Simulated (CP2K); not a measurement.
**C5H10 (3-methyl-1-butene): HF/def2-SVP**

Aim: the energy change on altering one bond length of C5H10 (3-methyl-1-butene) at HF/def2-SVP, from 2 runs. 

Program for the calculation: CP2K 2026.2.

## 1. The system as given

C5H10: 15 atoms, total charge 0, spin state singlet. As SMILES, `C=CC(C)C`. The coordinates come from a PBE0-D4/def2-TZVP relaxation. This is one conformer, not always the lowest.

Bond lengths: C1–C2 1.326 Å, C2–C3 1.499 Å, C3–C4 1.528 Å, C3–C5 1.518 Å, C1–H6 1.084 Å, C1–H7 1.084 Å, C2–H8 1.089 Å, C3–H9 1.100 Å, C4–H10 1.093 Å, C4–H11 1.093 Å, C4–H12 1.094 Å, C5–H13 1.092 Å, C5–H14 1.094 Å, C5–H15 1.092 Å. Some angles: C1–C2–C3 127.0°, C2–C3–C4 109.9°, C2–C3–C5 113.9°, C4–C3–C5 111.1°, C1–C2–H8 118.4°, C3–C2–H8 114.6°, C2–C1–H6 121.1°, C2–C1–H7 122.2°, C2–C3–H9 106.5°, C4–C3–H9 107.0°.

## 2. A single-point energy at HF/def2-SVP

run.inp reads:

```
&GLOBAL
   PROJECT_NAME run
   RUN_TYPE ENERGY
   PRINT_LEVEL MEDIUM
&END GLOBAL

&FORCE_EVAL
   METHOD QS
   &DFT
      BASIS_SET_FILE_NAME ./def2_svp.basis
      POTENTIAL_FILE_NAME POTENTIAL
      &QS
         METHOD GAPW
         EPS_DEFAULT 1.0E-10
      &END QS
      # plane-wave cutoff in Ry
      &MGRID
         CUTOFF 280
         REL_CUTOFF 50
         NGRIDS 4
      &END MGRID
      # isolated system
      &POISSON
         PERIODIC NONE
         POISSON_SOLVER MULTIPOLE
      &END POISSON
      &SCF
         SCF_GUESS ATOMIC
         EPS_SCF 1.0E-07
         MAX_SCF 150
         ADDED_MOS 10
         &DIAGONALIZATION
            ALGORITHM STANDARD
         &END DIAGONALIZATION
         &MIXING
            METHOD DIRECT_P_MIXING
            ALPHA 0.4
         &END MIXING
      &END SCF
      # exchange and correlation
      &XC
         &XC_FUNCTIONAL NONE
         &END XC_FUNCTIONAL
         &HF
            FRACTION 1
            &SCREENING
               EPS_SCHWARZ 1.0E-10
            &END SCREENING
            &MEMORY
               MAX_MEMORY 1050
            &END MEMORY
         &END HF
      &END XC
      &PRINT
         &MOMENTS
            PERIODIC F
            REFERENCE COM
            MAX_MOMENT 1
         &END MOMENTS
         &MO ON
            ENERGIES T
            OCCUPATION_NUMBERS T
            NDIGITS 6
            &EACH
               QS_SCF 0
            &END EACH
            ADD_LAST NUMERIC
         &END MO
         &LOWDIN ON
         &END LOWDIN
         &HIRSHFELD OFF
         &END HIRSHFELD
         &MO_MOLDEN ON
            NDIGITS 8
         &END MO_MOLDEN
      &END PRINT
   &END DFT
   &SUBSYS
      # box in angstrom
      &CELL
         ABC 11.1 11.2 10.5
         PERIODIC NONE
      &END CELL
      &COORD
         SCALED T
         C    0.38488288   0.56084821   0.59344762
         C    0.48400000   0.49484821   0.59072381
         C    0.58509910   0.50306250   0.49652381
         C    0.60472072   0.38183036   0.43308571
         C    0.56884685   0.60085714   0.39787619
         H    0.31653153   0.54693750   0.66563810
         H    0.36792793   0.63095536   0.52451429
         H    0.49512613   0.42566964   0.66270476
         H    0.66693694   0.52314286   0.55155238
         H    0.61864865   0.31148214   0.50368571
         H    0.68346847   0.38386607   0.37065714
         H    0.52633333   0.35734821   0.37566667
         H    0.55884685   0.68851786   0.44221905
         H    0.48906306   0.58439286   0.33930476
         H    0.64669369   0.60443750   0.33436190
      &END COORD
      &KIND C
         BASIS_SET def2-SVP
         POTENTIAL ALL
         LEBEDEV_GRID 194
         RADIAL_GRID 100
      &END KIND
      &KIND H
         BASIS_SET def2-SVP
         POTENTIAL ALL
         LEBEDEV_GRID 194
         RADIAL_GRID 100
      &END KIND
   &END SUBSYS
&END FORCE_EVAL
```

The run is started by

```
$ OMP_NUM_THREADS=1 cp2k.psmp -i run.inp > run.out 2>&1
```

Log:

```text
CP2K| version string:                                       CP2K version 2026.2
[...]
 GLOBAL| Method name                                                        CP2K
[...]
 GLOBAL| Run type                                                         ENERGY
[...]
 DFT| Spin restricted Kohn-Sham (RKS) calculation                            RKS
 DFT| Multiplicity                                                             1
[...]
 DFT| Charge                                                                   0
[...]
 QS| Method:                                                                GAPW
[...]
 QS| Density cutoff [a.u.]:                                                140.0
[...]
 QS| Relative density cutoff [a.u.]:                                        25.0
[...]
                             - Atoms:                                         15
[...]
                             - Spherical basis functions:                    120
[...]
 Number of electrons:                                                         40
[...]
     1 P_Mix/Diag. 0.40E+00    4.7     0.45108744      -197.1374244848 -1.97E+02
[...]
    16 DIIS/Diag.  0.78E-07    0.8     0.00000005      -195.0017868896 -8.53E-14
  *** SCF run converged in    16 steps ***
[...]
  Overlap energy of the core charge distribution:               0.00001422237363
  Self energy of the core charge distribution:               -159.66847268394997
  Core Hamiltonian energy:                                    -31.63356345026618
  Hartree energy:                                              65.37071850041347
  Exchange-correlation energy:                                  0.00000000000000
  Hartree-Fock Exchange energy:                               -29.46025730494647
[...]
                     Mulliken Population Analysis
 #  Atom  Element  Kind  Atomic population                           Net charge
       1     C        1          6.084919                             -0.084919
       2     C        1          6.087965                             -0.087965
       3     C        1          6.188654                             -0.188654
       4     C        1          6.005924                             -0.005924
       5     C        1          5.994959                              0.005041
       6     H        2          0.950508                              0.049492
       7     H        2          0.953475                              0.046525
       8     H        2          0.963256                              0.036744
       9     H        2          0.957065                              0.042935
      10     H        2          0.970570                              0.029430
      11     H        2          0.969165                              0.030835
      12     H        2          0.970311                              0.029689
[...]
  Dipole moment [Debye]
    X=  0.3413938E+00 Y= -0.1090636E+00 Z= -0.1104932E+00  Total=      0.3750378
 ENERGY| Total FORCE_EVAL ( QS ) energy [hartree]           -195.001786889571690
[...]
```

It took 19 s on 1 thread of Arm Neoverse V2, shared host; peak memory 0.71 GiB.

## 3. The distorted shape, same level

molecule.xyz reads:

```xyz
15

C     -1.824843     1.697759     1.664190
C     -0.724643     0.958559     1.635590
C      0.397557     1.050559     0.646490
C      0.789600    -1.393500    -0.552500
C      0.217157     2.145859    -0.389310
H     -2.583543     1.541959     2.422190
H     -2.013043     2.482959     0.940390
H     -0.601143     0.183759     2.391390
H      1.305957     1.275459     1.224290
H      0.944200    -2.181400     0.188800
H      1.663700    -1.370700    -1.208000
H     -0.080500    -1.667700    -1.155400
H      0.106157     3.127659     0.076290
H     -0.668443     1.961459    -1.004310
H      1.081257     2.185959    -1.056210
```

gas.inp reads:

```
&GLOBAL
 PROJECT_NAME gas
 RUN_TYPE ENERGY
 PRINT_LEVEL MEDIUM
&END
&FORCE_EVAL
 METHOD QS
 &DFT
  BASIS_SET_FILE_NAME ./def2_svp.basis
  POTENTIAL_FILE_NAME POTENTIAL
  &QS
   METHOD GAPW
   EPS_DEFAULT 1.0E-10
  &END
  &MGRID
   CUTOFF 280
   REL_CUTOFF 50
   NGRIDS 4
  &END
  &POISSON
   PERIODIC NONE
   POISSON_SOLVER MULTIPOLE
  &END
  &SCF
   SCF_GUESS ATOMIC
   EPS_SCF 1.0E-07
   MAX_SCF 80
   ADDED_MOS 10
   &DIAGONALIZATION
    ALGORITHM STANDARD
   &END
   &MIXING
    METHOD DIRECT_P_MIXING
    ALPHA 0.4
   &END
  &END
  &XC
   &XC_FUNCTIONAL NONE
   &END
   &HF
    FRACTION 1
    &SCREENING
     EPS_SCHWARZ 1.0E-10
    &END
    &MEMORY
     MAX_MEMORY 1050
    &END
   &END
  &END
  &PRINT
   &MOMENTS
    PERIODIC F
    REFERENCE COM
    MAX_MOMENT 1
   &END
   &MO ON
    ENERGIES T
    OCCUPATION_NUMBERS T
    NDIGITS 6
    &EACH
     QS_SCF 0
    &END
    ADD_LAST NUMERIC
   &END
   &LOWDIN ON
   &END
   &HIRSHFELD OFF
   &END
  &END
 &END
 &SUBSYS
  &CELL
   ABC 11.2 12.3 10.6
   PERIODIC NONE
  &END
  &TOPOLOGY
   COORD_FILE_NAME molecule.xyz
   COORD_FILE_FORMAT XYZ
   &CENTER_COORDINATES
   &END
  &END
  &KIND C
   BASIS_SET def2-SVP
   POTENTIAL ALL
   LEBEDEV_GRID 194
   RADIAL_GRID 100
  &END
  &KIND H
   BASIS_SET def2-SVP
   POTENTIAL ALL
   LEBEDEV_GRID 194
   RADIAL_GRID 100
  &END
 &END
&END
```

The run is started by

```
$ OMP_NUM_THREADS=1 cp2k.psmp -i gas.inp > gas.out 2>&1
```

Log, cut to the lines that bear on the results:

```text
CP2K| version string:                                       CP2K version 2026.2
[...]
 GLOBAL| Method name                                                        CP2K
[...]
 GLOBAL| Run type                                                         ENERGY
[...]
 DFT| Spin restricted Kohn-Sham (RKS) calculation                            RKS
 DFT| Multiplicity                                                             1
[...]
 DFT| Charge                                                                   0
[...]
 QS| Method:                                                                GAPW
[...]
 QS| Density cutoff [a.u.]:                                                140.0
[...]
 QS| Relative density cutoff [a.u.]:                                        25.0
[...]
                             - Atoms:                                         15
[...]
                             - Spherical basis functions:                    120
[...]
 Number of electrons:                                                         40
[...]
     1 P_Mix/Diag. 0.40E+00    4.1     0.44456807      -196.2982074149 -1.96E+02
[...]
    19 DIIS/Diag.  0.10E-06    0.8     0.00000006      -194.8264142191 -1.42E-13
  *** SCF run converged in    19 steps ***
[...]
  Overlap energy of the core charge distribution:               0.00001416224180
  Self energy of the core charge distribution:               -159.66847268394997
  Core Hamiltonian energy:                                    -32.21835409394091
  Hartree energy:                                              65.94801423457623
  Exchange-correlation energy:                                  0.00000000000000
  Hartree-Fock Exchange energy:                               -29.19126600546604
[...]
                     Mulliken Population Analysis
 #  Atom  Element  Kind  Atomic population                           Net charge
       1     C        1          6.077619                             -0.077619
       2     C        1          6.129806                             -0.129806
       3     C        1          6.038014                             -0.038014
       4     C        1          6.211286                             -0.211286
[...]
  Dipole moment [Debye]
    X= -0.2670755E-01 Y=  0.5698027E+00 Z=  0.1119315E+00  Total=      0.5813064
 ENERGY| Total FORCE_EVAL ( QS ) energy [hartree]           -194.826414219063082
[...]
```

Wall time 20 s (1 thread of Arm Neoverse V2, shared host); peak memory 0.73 GiB.

## 4. Results

At HF/def2-SVP:

| quantity | value |
| --- | --- |
| first shape: total energy | -195.00179 Eh |
| first shape: dipole moment | 0.38 D |
| first shape: HOMO energy | -9.80 eV |
| first shape: LUMO energy | 4.50 eV |
| first shape: HOMO–LUMO gap | 14.30 eV |
| distorted shape: total energy | -194.82641 Eh |
| distorted shape: dipole moment | 0.58 D |
| distorted shape: HOMO energy | -7.77 eV |
| distorted shape: LUMO energy | 1.34 eV |
| distorted shape: HOMO–LUMO gap | 9.11 eV |
| energy change with the C3–C4 bond stretched from 1.528 to 2.750 Å | 4.772 eV |

One bond (distorted shape) is far stretched, which a spin-restricted single reference describes badly; a broken-symmetry solution may lie lower. With the C3–C4 bond stretched from 1.528 to 2.750 Å the energy rises by 4.77 eV (460 kJ/mol). The first shape isn't relaxed at this level, so the change isn't measured from a minimum. A restricted reference can't describe the breaking bond well at this length.
